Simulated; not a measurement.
**bcc Cs**

The numbers are results of HSE06 (plane waves, PAW), not measurements.

Run with plane-wave cutoff 500 eV, 3×3×3 k mesh, Fermi–Dirac smearing 0.1 eV, cell of 54 sites, scalar-relativistic PAW data made under PBE.

Cell: relaxed at this level.

- vacancy formation energy: 0.27 eV
- vacancy formation energy before relaxation: 0.32 eV

Note: the k mesh is coarse; hybrids on metals are sensitive to the k mesh and can open a false gap; energies are extrapolated to zero smearing, and mesh and cell size move such values by some hundredths of an eV or more.

Spin–orbit coupling is not included.

Computed values are for the static lattice.
